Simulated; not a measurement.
System: BaAg2GeS4 (I-42m, No. 121). Method: PBEsol (plane waves, PAW).

Input file:

Input:
```yaml
crystal:
  lattice:
    - [-3.414, 3.414, 4.0085]
    - [3.414, -3.414, 4.0085]
    - [3.414, 3.414, -4.0085]
  atoms:
    - { symbol: Ge, position: [0.5, 0.5, 0.0] }
    - { symbol: Ag, position: [0.75, 0.25, 0.5] }
    - { symbol: Ag, position: [0.25, 0.75, 0.5] }
    - { symbol: S, position: [0.5323, 0.5323, 0.3766] }
    - { symbol: S, position: [0.4677, 0.8443, 0.0] }
    - { symbol: S, position: [0.1557, 0.1557, 0.6234] }
    - { symbol: S, position: [0.8443, 0.4677, 0.0] }
    - { symbol: Ba, position: [0.0, 0.0, 0.0] }
basis:
  ecutwfc: 520
  ecutrho_ratio: 4
  xc_grid: 2
kpoints:
  mp_grid: { grid: [8, 8, 8] }
  band_path:
    path:
      - [0.0, 0.0, 0.0]
      - [0.0, 0.0, 0.083333]
      - [0.0, 0.0, 0.166667]
      - [0.0, 0.0, 0.25]
      - [0.0, 0.0, 0.333333]
      - [0.0, 0.0, 0.416667]
      - [0.0, 0.0, 0.5]
      - [0.083333, 0.083333, 0.416667]
      - [0.166667, 0.166667, 0.333333]
      - [0.25, 0.25, 0.25]
      - [0.1875, 0.3125, 0.1875]
      - [0.125, 0.375, 0.125]
      - [0.0625, 0.4375, 0.0625]
      - [0.0, 0.5, 0.0]
      - [0.0, 0.4, 0.0]
      - [0.0, 0.3, 0.0]
      - [0.0, 0.2, 0.0]
      - [0.0, 0.1, 0.0]
      - [0.071429, 0.071429, -0.071429]
      - [0.142857, 0.142857, -0.142857]
      - [0.214286, 0.214286, -0.214286]
      - [0.285714, 0.285714, -0.285714]
      - [0.357143, 0.357143, -0.357143]
      - [0.428571, 0.428571, -0.428571]
      - [0.5, 0.5, -0.5]
      - [0.431344, 0.568656, -0.431344]
      - [-0.431344, 0.431344, 0.431344]
      - [-0.369723, 0.369723, 0.369723]
      - [-0.308103, 0.308103, 0.308103]
      - [-0.246482, 0.246482, 0.246482]
      - [-0.184862, 0.184862, 0.184862]
      - [-0.123241, 0.123241, 0.123241]
      - [-0.061621, 0.061621, 0.061621]
      - [-0.090672, 0.090672, 0.5]
      - [-0.181344, 0.181344, 0.5]
      - [-0.272016, 0.272016, 0.5]
      - [-0.362688, 0.362688, 0.5]
      - [0.5, 0.5, -0.362688]
    npoints: 1
hamiltonian:
  xc: pbesol
  dispersion: none
  pseudopotentials: { kind: paw }
scf:
  occupations: { method: fermi_dirac, width: 0.01 }
  convergence: { dr2_threshold: 0.0000000008 }
output:
  forces: true
  stress: true
  eigenvalues: true
  write_bands: true
```

The run printed, among other lines:

```
Crystal: 8 atoms, lattice volume = 186.883 Å³
Basis set: ecut = 520 eV, 5047 PW (Γ), exchange–correlation on 96×96×96 points (8 copies of the dense FFT grid, shifted against one another)
Bands: 52, of which v1, the nominal top of the filled ones, is band 43 counted from 1 (42 counted from 0)
Symmetry: 8 space group operations
Space group: I-42m (ITA 121), of the structure as read, at distance tolerance 5.7e-5 Å
k-points: 59 of 512 (time reversal used)
Functional: x = pbesol(κ = 0.804, μ = 0.12345679012345678), c = pbesol(β = 0.046)
SCF iter   1: F=—  HF=-28706.523511 eV  |F-HF|=—  |Δ(HF+E_count)|=         —  Δρ=5.47e-3  dr2=7.04e-2
SCF iter   2: F=—  HF=-28706.506561 eV  |F-HF|=—  |Δ(HF+E_count)|=   1.70e-2  Δρ=1.98e-3  dr2=1.15e-2
  ...
SCF iter   9: F=—  HF=-28706.504270 eV  |F-HF|=—  |Δ(HF+E_count)|=   5.40e-9  Δρ=5.02e-7  dr2=8.16e-10
SCF iter  10: F=-28706.504270 eV  HF=-28706.504270 eV  |F-HF|=7.28e-12  |Δ(HF+E_count)|=  2.62e-10  Δρ=1.09e-7  dr2=3.15e-11
SCF 1 converged in 10 iterations: F = -28706.504270 eV  dr2 = 3.15e-11
SCF converged after 10 iterations
Free energy (F): -28706.504270 eV
Internal energy: -28706.504270 eV  (E = F + TS)
E sigma→0 (E₀):  -28706.504270 eV
Fermi energy:    8.759522 eV
--- Stress (GPa, compression-positive) ---
       -1.555011      -0.000000       0.000000
       -0.000000      -1.555011       0.000000
        0.000000       0.000000      -0.219117
  P = ⅓ Tr σ = -1.1097 GPa (-11.097 kbar)
```

The PAW data were made under PBE.

Note: cell and atoms aren't relaxed at this level (pressure -1.1 GPa).

It cost about 70 core-seconds (a rough figure) of CPU time.

The program is an electronic-structure code.
